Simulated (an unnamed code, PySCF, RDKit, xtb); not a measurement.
**C2H3O: a search for the lowest isomer**

Task: start from the formula C2H3O (odd number of electrons), draw up candidate structures, narrow them down in stages, and characterise the one that lies lowest at 298.15 K.

Plan: many cheap relaxations first (GFN2-xTB), then density-functional screening, relaxation at PBE0-D3(BJ)/def2-SVP, vibrations and a final energy. The numbers are computed, not measured.

3 further runs of the same task are left out: 3 set aside as unsound or not needed.

## 1. Drawing up candidates

A program enumerates the bonding patterns with one Lewis structure each (two rings at most, one unusual centre or charged pair), with their diastereomers. O–O, O–halogen and N–halogen bonds and N–N–N chains are not drawn. That gives 6 candidates.

```
label      SMILES     spin
 c089     [CH]=CO  doublet
 c230      C[C]=O  doublet
 c529      C=[C]O  doublet
 c675    [CH]1CO1  doublet
 c774  [CH]O[CH2]  doublet
 c847    [CH2]C=O  doublet
```

Candidates are built by distance geometry, with a force field where one applies, in up to four conformers (letters a to d). 14 starts with atoms placed at random are added, to find patterns that the rules miss.

## 2. Cheap relaxation of all starts

All 20 starts are relaxed the same way. One of them, c529a (enumerated, embedded by distance geometry and MMFF94), in full:

start.xyz

```xyz
6
c529a
C     -1.567335     0.198918    -1.137064
C     -0.732693    -0.181735    -0.232380
O      0.095121    -0.519461     0.713217
H     -1.511861    -0.239976    -2.129340
H     -2.281159     0.994928    -0.971164
H     -0.221039    -1.270996     1.206160
```

Started as:

```console
$ xtb start.xyz --gfn 2 --opt --uhf 1
```

Log, cut to the lines that bear on the results:

```text
* xtb version 6.7.1
[...]
          :  # basis functions                  15          :
[...]
          :  # electrons                        17          :
[...]
          :  Hamiltonian                  GFN2-xTB          :
[...]
          :  net charge                          0          :
          :  unpaired electrons                  1          :
[...]
   *** convergence criteria satisfied after 10 iterations ***
[...]
   *** GEOMETRY OPTIMIZATION CONVERGED AFTER 26 ITERATIONS ***
[...]
   *** convergence criteria satisfied after 3 iterations ***
[...]
         ::                     SUMMARY                     ::
         :::::::::::::::::::::::::::::::::::::::::::::::::::::
         :: total energy              -9.741636770128 Eh    ::
         :: gradient norm              0.000288453841 Eh/a0 ::
         :: HOMO-LUMO gap              3.591826865774 eV    ::
         ::.................................................::
         :: SCC energy                -9.865619157861 Eh    ::
         :: -> isotropic ES            0.017427515472 Eh    ::
         :: -> anisotropic ES          0.002922395267 Eh    ::
         :: -> anisotropic XC          0.003094769596 Eh    ::
         :: -> dispersion             -0.001676452157 Eh    ::
         :: repulsion energy           0.123982387733 Eh    ::
         :: add. restraining           0.000000000000 Eh    ::
         :: total charge              -0.000000000000 e     ::
         :::::::::::::::::::::::::::::::::::::::::::::::::::::
[...]
         9        1.0000           -0.3066866              -8.3454 (HOMO)
        10                         -0.1746894              -4.7535 (LUMO)
[...]
     #   Z          covCN         q      C6AA      α(0)
     1   6 C        2.832    -0.124    31.157     9.147
     2   6 C        1.835     0.043    30.073     8.859
     3   8 O        1.659    -0.338    19.685     5.990
     4   1 H        0.926     0.051     2.312     2.378
     5   1 H        0.925     0.059     2.212     2.326
     6   1 H        0.805     0.310     0.691     1.305
[...]
     #   Z sym  total        # sym  WBO       # sym  WBO       # sym  WBO
 ---------------------------------------------------------------------------
     1   6 C    3.968 --     2 C    1.984     4 H    0.959     5 H    0.906
     2   6 C    3.298 --     1 C    1.984     3 O    1.220
     3   8 O    2.223 --     2 C    1.220     6 H    0.875
     4   1 H    0.997 --     1 C    0.959
     5   1 H    0.989 --     1 C    0.906
     6   1 H    0.904 --     3 O    0.875
 ---------------------------------------------------------------------------
[...]
molecular dipole:
                 x           y           z       tot (Debye)
 q only:        0.019      -0.461       0.140
   full:       -0.009      -0.527       0.252       1.485
molecular quadrupole (traceless):
[...]
          | TOTAL ENERGY               -9.741636770128 Eh   |
          | GRADIENT NORM               0.000288453841 Eh/α |
          | HOMO-LUMO GAP               3.591826865774 eV   |
           -------------------------------------------------
[...]
```

## 3. What the search left

20 of the 20 relaxations converged; 8 ended on a minimum already found. 12 distinct structures remain:

| label | start | SMILES after | spin | energy (kcal/mol) | note |
| --- | --- | --- | --- | --- | --- |
| c590 | random and drawn | C[C]=O | doublet | 0.0 |  |
| c847a | drawn and random | [CH2]C=O | doublet | 4.3 |  |
| c675a | drawn and random | [CH]1CO1 | doublet | 19.8 |  |
| c352 | random | C=[C]O | doublet | 22.3 |  |
| c529a | drawn | C=[C]O | doublet | 22.4 |  |
| c639 | random | [CH]=CO | doublet | 27.8 |  |
| c369 | random | [CH]=CO | doublet | 28.3 |  |
| c089a | drawn | [CH]=CO | doublet | 31.5 |  |
| c313 | random | [CH]=CO | doublet | 32.0 |  |
| c774a | drawn | [CH]O[CH2] | doublet | 57.8 |  |
| c548 | random | [C][CH].[OH2] ‡ | doublet | 77.6 | fell apart |
| c655 | random | [C][CH].[OH2] ‡ | doublet | 77.7 | fell apart |

‡ marks the bonded skeleton alone, with all bonds drawn single: no Lewis structure was assigned that passes a check against the bond lengths.

GFN2-xTB has no spin polarisation, so it can't rank spin states and is rough for open shells.

## 4. Second filter: single points

A choice of the minima (the low ones first, few conformers of a pattern, up to a cap) and the lowest that fell apart get a single point at r2SCAN-D4/def2-SVP on the tight-binding geometry, and one at HF/STO-3G for comparison. The first, c590:

input.yaml

```yaml
crystal:
  periodic: [false, false, false]
  atoms:
    - {symbol: C, position_ang: [0.395995, 0.453107, 1.688331]}
    - {symbol: C, position_ang: [1.083051, 0.274892, 0.391041]}
    - {symbol: O, position_ang: [-0.749703, 0.432542, 2.009089]}
    - {symbol: H, position_ang: [0.386740, 0.073243, -0.429101]}
    - {symbol: H, position_ang: [1.651520, 1.178347, 0.177909]}
    - {symbol: H, position_ang: [1.789858, -0.547240, 0.485761]}
basis:
  gaussian: {orbitals: def2-SVP}
magnetization: {spin_polarized: true, initial_magnetization: 1}
hamiltonian: {xc: {name: r2SCAN}, dispersion: d4}
scf: {lower_state_search: off}
```

Started as:

```console
$ dft run input.yaml --threads 1 --pin off --max-ram 2610MiB --events-out events.jsonl --progress --plain --runs-dir runs
```

Log, cut to the lines that bear on the results:

```text
Warning: RAYON_NUM_THREADS=1 ignored (pool sized by the plan → 1); use --threads N
Functional definition: r2SCAN
  name "r2SCAN"
[...]
633 factors; their error is unknown
[...]
mean field -4162.73149461 eV, -152.9775608263 hartree, gradient 4.8e-6 eV, S^2 0.753069; 0 other end points of the search recorded, 0 dependent functions left out
reference -4162.73150150 eV, -152.9775610793 hartree; 12, 11 occupied and 45, 46 virtual orbitals, 633 factors
Total energy: -4162.74604588 eV, -152.9780955755 hartree
Checks for a lower state left out: stability, starts, cluster_reference, orbital_swaps, neighbouring_geometries, increment
```

It took 2.1 s on 1 thread of Intel Xeon Platinum 8175M at 2.50GHz (Skylake/Cascade Lake), shared host.

Relative energies in kcal/mol, each column from its lowest structure that stays in one piece:

```csv
label,SMILES,spin,GFN2-xTB,HF/STO-3G,r2SCAN-D4/def2-SVP
c590,C[C]=O,doublet,0.0,5.0,0.0
c847a,[CH2]C=O,doublet,4.3,0.0,5.0
c529a,C=[C]O,doublet,22.4,37.7,30.0
c352,C=[C]O,doublet,22.3,41.2,32.1
c639,[CH]=CO,doublet,27.8,42.8,34.7
c369,[CH]=CO,doublet,28.3,42.9,36.2
c675a,[CH]1CO1,doublet,19.8,34.1,40.1
c548,[C][CH].[OH2] ‡,doublet,77.6,107.8,94.8
```

‡ marks the bonded skeleton alone, with all bonds drawn single: no Lewis structure was assigned that passes a check against the bond lengths.

## 5. Refinement at PBE0-D3(BJ)/def2-SVP

3 candidates are relaxed at PBE0-D3(BJ)/def2-SVP (chosen among the lowest in one piece). The first, c590:

input.yaml: that of step 4 with these lines changed.

```diff
@@ -11,4 +11,5 @@
   gaussian: {orbitals: def2-SVP}
+relax: {f_tol: 0.003}
+total_charge: 0
 magnetization: {spin_polarized: true, initial_magnetization: 1}
-hamiltonian: {xc: {name: r2SCAN}, dispersion: d4}
-scf: {lower_state_search: off}
+hamiltonian: {xc: pbe0, dispersion: d3bj}
```

Started as:

```console
$ dft run input.yaml --threads 1 --pin off --max-ram 2610MiB --events-out events.jsonl --progress --plain --runs-dir runs
```

Log, cut to the lines that bear on the results:

```text
Warning: RAYON_NUM_THREADS=1 ignored (pool sized by the plan → 1); use --threads N
[...]
Functional definition: PBE0
  name "PBE0"
[...]
634 factors; integrals over basis functions are off by at most 2.5e-4 eV
[...]
mean field -4160.32008585 eV, -152.8889431889 hartree, gradient 3.9e-5 eV, S^2 0.752728; 0 other end points of the search recorded, 0 dependent functions left out
[...]
reference -4160.32010303 eV, -152.8889438201 hartree; 12, 11 occupied and 45, 46 virtual orbitals, 634 factors
relax step   1: F+E_penalty+E_count = -4160.37810951 eV  Δ(F+E_penalty+E_count) = +0.000e0 eV  max|allowed force component| = 9.135e-1 eV/Å  Δτ_max = 0.0000 Å  (29 SCF iters, accepted)
[...]
relax step   7: F+E_penalty+E_count = -4160.40377096 eV  Δ(F+E_penalty+E_count) = -3.723e-6 eV  max|allowed force component| = 2.484e-4 eV/Å  Δτ_max = 0.0024 Å  (28 SCF iters, accepted)
[...]
634 factors; integrals over basis functions are off by at most 2.7e-4 eV
[...]
mean field -4160.34567434 eV, -152.8898835485 hartree, gradient 1.1e-5 eV, S^2 0.752684; 1 other end points of the search recorded, 0 dependent functions left out
[...]
reference -4160.34569142 eV, -152.8898841762 hartree; 12, 11 occupied and 45, 46 virtual orbitals, 634 factors
Total energy: -4160.40378844 eV, -152.8920192023 hartree
Atom 0 at     0.399699     0.462621     1.714853 Å, force     0.000108     0.000104     0.000221 eV/Å
Atom 1 at     1.082419     0.276953     0.395093 Å, force     0.000236     0.000012    -0.000271 eV/Å
Atom 2 at    -0.749921     0.420775     1.974053 Å, force    -0.000290    -0.000021     0.000078 eV/Å
Atom 3 at     0.358366     0.075497    -0.411580 Å, force     0.000049    -0.000001     0.000015 eV/Å
Atom 4 at     1.666657     1.181259     0.168802 Å, force    -0.000086    -0.000044     0.000016 eV/Å
Atom 5 at     1.800241    -0.552215     0.481809 Å, force    -0.000018    -0.000050    -0.000058 eV/Å
Dipole moment:     0.352080    -0.039915    -0.371382 e Å
```

Wall time 22 s (1 thread of Intel Xeon Platinum 8175M at 2.50GHz (Skylake/Cascade Lake), shared host).

Energy change by step (eV): 0.0000, -0.0203, -0.0252, -0.0256, -0.0256, -0.0257, -0.0257, -0.0257.

After the run. Bond lengths: C1–C2 1.497 Å, C1–O3 1.179 Å, C2–H4 1.103 Å, C2–H5 1.100 Å, C2–H6 1.100 Å. Angles: C2–C1–O3 129.3°, C1–C2–H4 111.6°, C1–C2–H5 108.8°, C1–C2–H6 108.8°, H4–C2–H5 110.4°, H4–C2–H6 110.4°, H5–C2–H6 106.8°.

## 6. After refinement

```csv
label,spin,r2SCAN-D4/def2-SVP (kcal/mol),"PBE0-D3(BJ)/def2-SVP, relaxed (kcal/mol)",time
c590,doublet,0.0,0.0,22 s
c847a,doublet,5.0,5.8,17 s
c529a,doublet,30.0,30.3,25 s
```

c590: Bond lengths: C1–C2 1.497 Å, C1–O3 1.179 Å, C2–H4 1.103 Å, C2–H5 1.100 Å, C2–H6 1.100 Å. Angles: C2–C1–O3 129.3°, C1–C2–H4 111.6°, C1–C2–H5 108.8°, C1–C2–H6 108.8°, H4–C2–H5 110.4°, H4–C2–H6 110.4°, H5–C2–H6 106.8°.

c847a: Bond lengths: C1–C2 1.428 Å, C2–O3 1.226 Å, C1–H4 1.093 Å, C1–H5 1.093 Å, C2–H6 1.117 Å. Angles: C1–C2–O3 123.2°, C1–C2–H6 116.3°, O3–C2–H6 120.5°, C2–C1–H4 118.9°, C2–C1–H5 121.4°, H4–C1–H5 119.7°.

c529a: Bond lengths: C1–C2 1.322 Å, C2–O3 1.322 Å, C1–H4 1.091 Å, C1–H5 1.098 Å, O3–H6 0.965 Å. Angles: C1–C2–O3 131.7°, C2–C1–H4 120.6°, C2–C1–H5 120.8°, C2–O3–H6 109.7°, H4–C1–H5 118.6°.

## 7. Vibrations and thermal terms

The lowest few in one piece go on as finalists. Harmonic vibrations at PBE0-D3(BJ)/def2-SVP test each finalist and give the zero-point energy and the thermal terms. The first, c590:

input.yaml

```yaml
crystal:
  periodic: [false, false, false]
  atoms:
    - {symbol: C, position_ang: [0.399699, 0.462621, 1.714853]}
    - {symbol: C, position_ang: [1.082419, 0.276953, 0.395093]}
    - {symbol: O, position_ang: [-0.749921, 0.420775, 1.974053]}
    - {symbol: H, position_ang: [0.358366, 0.075497, -0.411580]}
    - {symbol: H, position_ang: [1.666657, 1.181259, 0.168802]}
    - {symbol: H, position_ang: [1.800241, -0.552215, 0.481809]}
basis:
  gaussian: {orbitals: def2-SVP}
phonons: {}
magnetization: {spin_polarized: true, initial_magnetization: 1}
scf: {lower_state_search: off}
hamiltonian: {xc: pbe0, dispersion: d3bj}
```

Started as:

```console
$ dft run input.yaml --threads 1 --pin off --max-ram 2610MiB --events-out events.jsonl --progress --plain --runs-dir runs
```

Log, cut to the lines that bear on the results:

```text
Warning: RAYON_NUM_THREADS=1 ignored (pool sized by the plan → 1); use --threads N
[... 2 set-up lines as earlier in the session ...]
[...]
634 factors; integrals over basis functions are off by at most 2.4e-4 eV
[...]
mean field -4160.34567436 eV, -152.8898835491 hartree, gradient 2.6e-6 eV, S^2 0.752684; 0 other end points of the search recorded, 0 dependent functions left out
[...]
reference -4160.34569144 eV, -152.8898841767 hartree; 12, 11 occupied and 45, 46 virtual orbitals, 634 factors
[...]
634 factors; integrals over basis functions are off by at most 2.4e-4 eV
mean field -4160.34535451 eV, -152.8898717950 hartree, gradient 2.2e-6 eV, S^2 0.752696; 0 other end points of the search recorded, 0 dependent functions left out
[...]
reference -4160.34537160 eV, -152.8898724228 hartree; 12, 11 occupied and 45, 46 virtual orbitals, 634 factors
[...]
634 factors; integrals over basis functions are off by at most 2.4e-4 eV
[...]
reference -4160.34567976 eV, -152.8898837477 hartree; 12, 11 occupied and 45, 46 virtual orbitals, 634 factors
Total energy: -4160.40378846 eV, -152.8920192029 hartree
Atom 0 at     0.399699     0.462621     1.714853 Å, force     0.000092     0.000088     0.000233 eV/Å
Atom 1 at     1.082419     0.276953     0.395093 Å, force     0.000260    -0.000005    -0.000262 eV/Å
Atom 2 at    -0.749921     0.420775     1.974053 Å, force    -0.000278    -0.000009     0.000073 eV/Å
Atom 3 at     0.358366     0.075497    -0.411580 Å, force     0.000036    -0.000003     0.000002 eV/Å
Atom 4 at     1.666657     1.181259     0.168802 Å, force    -0.000086    -0.000032     0.000009 eV/Å
Atom 5 at     1.800241    -0.552215     0.481809 Å, force    -0.000025    -0.000039    -0.000054 eV/Å
Dipole moment:     0.352080    -0.039915    -0.371382 e Å
Vibrations: 111.18 470.07 899.94 931.90 1050.58 1331.69 1422.52 1424.24 2005.94 3045.90 3164.71 3172.44 cm⁻¹, zero-point energy 1.179779 eV
Checks for a lower state left out: stability, starts, cluster_reference, orbital_swaps, neighbouring_geometries, increment
```

Run time: 56 s. Hardware: 1 thread of Intel Xeon Platinum 8175M at 2.50GHz (Skylake/Cascade Lake), shared host.

## 8. Thermal terms of the finalists

At 298.15 K and 1 atm, ideal gas, rigid rotor and harmonic oscillator:

```
label    SMILES     spin  point group  lowest mode (cm⁻¹)  zero-point (kcal/mol)  G − E (kcal/mol)
 c590    C[C]=O  doublet           Cs                 111                   27.2              11.1
c847a  [CH2]C=O  doublet           Cs                 449                   26.8              11.1
c529a    C=[C]O  doublet           C1                 329                   27.1              11.1
```

Chiral structures get −RT ln 2 for their mirror image.

## 9. The final energy

Single points at CCSD(T)/def2-TZVP on the refined geometries decide the order.

c590, CCSD(T)/def2-TZVP:

input.yaml

```yaml
crystal:
  periodic: [false, false, false]
  atoms:
    - symbol: C
      position_ang: [0.399699, 0.462621, 1.714853]
    - symbol: C
      position_ang: [1.082419, 0.276953, 0.395093]
    - symbol: O
      position_ang: [-0.749921, 0.420775, 1.974053]
    - symbol: H
      position_ang: [0.358366, 0.075497, -0.411580]
    - symbol: H
      position_ang: [1.666657, 1.181259, 0.168802]
    - symbol: H
      position_ang: [1.800241, -0.552215, 0.481809]
basis:
  gaussian: {orbitals: def2-TZVP}
magnetization: {spin_polarized: true, initial_magnetization: 1}
correlation: {method: ccsd_t, frozen_orbitals: {H: 0, O: 1, C: 1}}
scf: {omitted_lower_state_checks: [cluster_reference]}
```

Started as:

```console
$ dft run input.yaml --threads 1 --pin off --max-ram 2610MiB --events-out events.jsonl --progress --plain --runs-dir runs
```

Log, cut to the lines that bear on the results:

```text
Warning: RAYON_NUM_THREADS=1 ignored (pool sized by the plan → 1); use --threads N
Functional definition: HF
  name "HF"
[...]
752 factors; integrals over basis functions are off by at most 1.2e-3 eV
[...]
mean field -4145.95421829 eV, -152.3610072933 hartree, gradient 3.0e-6 eV, S^2 0.763329; 0 other end points of the search recorded, 0 dependent functions left out
3 core orbitals not correlated: weight in the atoms' cores, before any rotation towards them, 1.000 or more for the frozen orbitals, at most 0.000 for the correlated occupied ones
reference -4145.95421829 eV, -152.3610072933 hartree; 9, 8 occupied and 99, 100 virtual orbitals, 752 factors
second order -14.36141957 eV of doubles, -0.00000000 eV of singles
cycle   1  -14.35612573 eV  change    5.3e-3 eV  update   1.0e-1
[...]
cycle  12  -14.89855953 eV  change    8.4e-7 eV  update   6.2e-6
perturbative correction -0.64102346 eV, -0.0235571777 hartree
Total energy: -4161.49380128 eV, -152.9320764353 hartree
Checks for a lower state left out: cluster_reference
```

Run time: 28 s. Hardware: 1 thread of Intel Xeon Platinum 8175M at 2.50GHz (Skylake/Cascade Lake), shared host; peak memory 0.98 GiB.

## 10. c847a at CCSD(T)/def2-TZVP

input.yaml

```yaml
basis:
  gaussian: {orbitals: def2-TZVP}
crystal:
  periodic: [false, false, false]
  atoms:
    - {symbol: C, position_ang: [-1.530556, -0.199099, -0.934937]}
    - {symbol: C, position_ang: [-0.550025, -0.120913, 0.100286]}
    - {symbol: O, position_ang: [-0.043110, -1.107834, 0.621729]}
    - {symbol: H, position_ang: [-1.850933, -1.183815, -1.286048]}
    - {symbol: H, position_ang: [-1.962871, 0.701112, -1.378893]}
    - {symbol: H, position_ang: [-0.254710, 0.906208, 0.425502]}
scf: {omitted_lower_state_checks: [cluster_reference]}
correlation: {method: ccsd_t, frozen_orbitals: {H: 0, O: 1, C: 1}}
magnetization: {spin_polarized: true, initial_magnetization: 1}
```

Started as:

```console
$ dft run input.yaml --threads 1 --pin off --max-ram 2610MiB --events-out events.jsonl --progress --plain --runs-dir runs
```

Log, cut to the lines that bear on the results:

```text
Warning: RAYON_NUM_THREADS=1 ignored (pool sized by the plan → 1); use --threads N
[... 2 set-up lines as earlier in the session ...]
[...]
752 factors; integrals over basis functions are off by at most 1.1e-3 eV
[...]
mean field -4145.98065671 eV, -152.3619788874 hartree, gradient 1.7e-6 eV, S^2 0.916136; 0 other end points of the search recorded, 0 dependent functions left out
3 core orbitals not correlated: weight in the atoms' cores, before any rotation towards them, 1.000 or more for the frozen orbitals, at most 0.000 for the correlated occupied ones
reference -4145.98065671 eV, -152.3619788874 hartree; 9, 8 occupied and 99, 100 virtual orbitals, 752 factors
second order -13.63623084 eV of doubles, -0.00000000 eV of singles
cycle   1  -13.97457069 eV  change   -3.4e-1 eV  update   9.8e-2
[...]
cycle  12  -14.60772501 eV  change   -1.2e-5 eV  update   2.1e-5
perturbative correction -0.58876803 eV, -0.0216368259 hartree
Total energy: -4161.17714974 eV, -152.9204397057 hartree
Checks for a lower state left out: cluster_reference
```

Wall time 29 s (1 thread of Intel Xeon Platinum 8175M at 2.50GHz (Skylake/Cascade Lake), shared host); peak memory 0.99 GiB.

## 11. Free energies and the winner

Energies in kcal/mol from c590; G adds the thermal terms to the CCSD(T)/def2-TZVP energy. The columns left of the relaxed level are at the tight-binding geometries.

```csv
label,SMILES,spin,GFN2-xTB,HF/STO-3G,r2SCAN-D4/def2-SVP,PBE0-D3(BJ)/def2-SVP,HF/def2-TZVP,MP2/def2-TZVP,CCSD(T)/def2-TZVP,G,share at equilibrium,T1
c590,C[C]=O,doublet,0.0,0.0,0.0,0.0,0.0,0.0,0.0,0.0,100.0 %,0.020
c847a,[CH2]C=O,doublet,4.3,-5.0,5.0,5.8,-0.6,16.1,7.3,7.3,< 0.1 %,0.031
c529a,C=[C]O,doublet,22.4,32.7,30.0,30.3,28.6,38.0,32.1,32.0,< 0.1 %,0.035
```

Lowest found: c590, `C[C]=O`, a doublet of point group Cs. Bond lengths: C1–C2 1.497 Å, C1–O3 1.179 Å, C2–H4 1.103 Å, C2–H5 1.100 Å, C2–H6 1.100 Å. Angles: C2–C1–O3 129.3°, C1–C2–H4 111.6°, C1–C2–H5 108.8°, C1–C2–H6 108.8°, H4–C2–H5 110.4°, H4–C2–H6 110.4°, H5–C2–H6 106.8°.

```xyz
6

C     0.3997    0.4626    1.7149
C     1.0824    0.2770    0.3951
O    -0.7499    0.4208    1.9741
H     0.3584    0.0755   -0.4116
H     1.6667    1.1813    0.1688
H     1.8002   -0.5522    0.4818
```

(Part 1 of 2 ends here.)
